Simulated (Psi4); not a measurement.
# CH2NO (SMILES [NH]C=O): U-wB97M-V/pcseg-1 (sweep point 6)

Aim: the vertical ionisation energy of CH2NO at U-wB97M-V/pcseg-1 (sweep point 6), from 2 runs. 

The calculation is run with Psi4 1.11.

## 1. The molecule

CH2NO: 5 atoms, total charge 0, spin state doublet. As SMILES, `[NH]C=O`. Geometry: relaxed at GFN2-xTB.

Bond lengths: N1–C2 1.289 Å, C2–O3 1.238 Å, N1–H4 1.014 Å, C2–H5 1.091 Å. Angles: N1–C2–O3 116.9°, N1–C2–H5 118.8°, O3–C2–H5 124.3°, C2–N1–H4 117.7°.

## 2. A single-point energy at U-wB97M-V/pcseg-1 (sweep point 6)

Input file calc.inp:

```
memory 1600 mb

molecule mol {
  0 2
  N     -0.692170     0.521270    -0.310490
  C      0.378250     0.047220     0.229380
  O      0.568680    -1.171090     0.121450
  H     -1.307920    -0.128300    -0.787250
  H      1.053160     0.730900     0.746910
  symmetry c1
}

set globals {
  reference uks
  puream true
  scf_type pk
  dft_radial_points 99
  dft_spherical_points 590
  maxiter 150
}

energy('wb97m-v/pcseg-1')
print_variables()
```

Started as:

```bash
$ psi4 -i calc.inp -o calc.out -n 1
```

calc.out:

```text
[...]
  Running in c1 symmetry.
[...]
  Nuclear repulsion =   65.542117743121992
[...]
  Multiplicity = 2
[...]
  Nalpha       = 12
  Nbeta        = 11
[...]
    Number of basis functions: 52
[...]
   @UKS iter   1:  -169.01696034820608   -5.38303e-01   8.26836e-03 ADIIS/DIIS
[...]
   @UKS iter  13:  -169.10047294855920   -2.30366e-08   4.88786e-07 DIIS
[...]
   @S^2 Observed:                7.560705773E-01
[...]
    Orbital Energies [Eh]
    ---------------------
    Alpha Occupied:
       1A    -19.387366     2A    -14.534851     3A    -10.472901
       4A     -1.241181     5A     -1.036318     6A     -0.756097
       7A     -0.636421     8A     -0.620817     9A     -0.563021
      10A     -0.472089    11A     -0.425190    12A     -0.395945
    Alpha Virtual:
      13A      0.093182    14A      0.124381    15A      0.145686
      16A      0.279645    17A      0.351353    18A      0.488255
      19A      0.562840    20A      0.594795    21A      0.674649
      22A      0.723705    23A      0.758109    24A      0.791735
      25A      0.814229    26A      0.854826    27A      0.971740
[...]
  @UKS Final Energy:  -169.10047294855920
   => Energetics <=
    Nuclear Repulsion Energy =             65.5421177431219917
    One-Electron Energy =                -359.2171909304333894
    Two-Electron Energy =                 139.9230730223471539
    DFT Exchange-Correlation Energy =     -15.4423108764070864
    Empirical Dispersion Energy =           0.0000000000000000
    VV10 Nonlocal Energy =                  0.0938380928121144
    Total Energy =                       -169.1004729485592009
[...]
 Multipole Moments:
 ------------------------------------------------------------------------------------
     Multipole            Electronic (a.u.)      Nuclear  (a.u.)        Total (a.u.)
 ------------------------------------------------------------------------------------
 L = 1.  Multiply by 2.5417464519 to convert [e a0] to [Debye]
 Dipole X            :          0.4386447           -0.3912544            0.0473903
 Dipole Y            :         -0.6984119            0.9952082            0.2967963
 Dipole Z            :          0.1298837           -0.0494093            0.0804743
 Magnitude           :                                                    0.3111430
[...]
```

Wall time 44 s (1 thread of Intel Xeon 6975P-C (Granite Rapids), shared host); peak memory 1.2 GiB.

## 3. The singlet cation, same level

Input file ch2no.inp:

```
memory 1600 MB

molecule molecule1 {
  1 1
  N     -0.692170     0.521270    -0.310490
  C      0.378250     0.047220     0.229380
  O      0.568680    -1.171090     0.121450
  H     -1.307920    -0.128300    -0.787250
  H      1.053160     0.730900     0.746910
  units angstrom
  symmetry c1
}

set {
  reference rks
  puream true
  scf_type pk
  dft_radial_points 99
  dft_spherical_points 590
}

energy("wb97m-v/pcseg-1")
```

Started as:

```bash
$ psi4 -i ch2no.inp -o ch2no.out -n 1
```

ch2no.out:

```text
[...]
  Running in c1 symmetry.
[...]
  Nuclear repulsion =   65.542117743121992
[...]
  Multiplicity = 1
[...]
  Nalpha       = 11
  Nbeta        = 11
[...]
    Number of basis functions: 52
[...]
   @RKS iter   1:  -168.62734876089411   -1.48692e-01   3.51858e-03 ADIIS/DIIS
[...]
   @RKS iter  10:  -168.64741221501856   -3.98915e-08   8.63211e-07 DIIS
[...]
    Orbital Energies [Eh]
    ---------------------
    Doubly Occupied:
       1A    -19.772214     2A    -14.918361     3A    -10.802197
       4A     -1.580949     5A     -1.372429     6A     -1.068455
       7A     -0.952905     8A     -0.929061     9A     -0.889030
      10A     -0.756202    11A     -0.729817
[...]
  @RKS Final Energy:  -168.64741221501856
   => Energetics <=
    Nuclear Repulsion Energy =             65.5421177431219917
    One-Electron Energy =                -351.3041580269205042
    Two-Electron Energy =                 132.2400014608863899
    DFT Exchange-Correlation Energy =     -15.2162727064960634
    Empirical Dispersion Energy =           0.0000000000000000
    VV10 Nonlocal Energy =                  0.0908993143896080
    Total Energy =                       -168.6474122150185622
[...]
 Multipole Moments:
 ------------------------------------------------------------------------------------
     Multipole            Electronic (a.u.)      Nuclear  (a.u.)        Total (a.u.)
 ------------------------------------------------------------------------------------
 L = 1.  Multiply by 2.5417464519 to convert [e a0] to [Debye]
 Dipole X            :          0.1657841           -0.3912544           -0.2254703
 Dipole Y            :         -0.3559425            0.9952082            0.6392657
 Dipole Z            :          0.0320650           -0.0494093           -0.0173443
 Magnitude           :                                                    0.6780843
[...]
```

It took 32 s on 1 thread of Intel Xeon 6975P-C (Granite Rapids), shared host; peak memory 1.2 GiB.

## 4. Outcome

Level: U-wB97M-V/pcseg-1 (sweep point 6).

```
                                          quantity          value
                       doublet CH2NO: total energy  -169.10047 Eh
                      doublet CH2NO: dipole moment         0.79 D
 doublet CH2NO: HOMO energy (highest over α and β)      -10.26 eV
  doublet CH2NO: LUMO energy (lowest over α and β)       -2.74 eV
                               doublet CH2NO: ⟨S²⟩          0.756
                      singlet cation: total energy  -168.64741 Eh
                       singlet cation: HOMO energy      -19.86 eV
                       singlet cation: LUMO energy      -13.04 eV
                     singlet cation: HOMO–LUMO gap        6.82 eV
vertical ionisation energy (to the singlet cation)      12.328 eV
```

In words: The vertical ionisation energy comes to 12.33 eV (1190 kJ/mol). Only the singlet of the ionised species was computed; a triplet could lie lower.
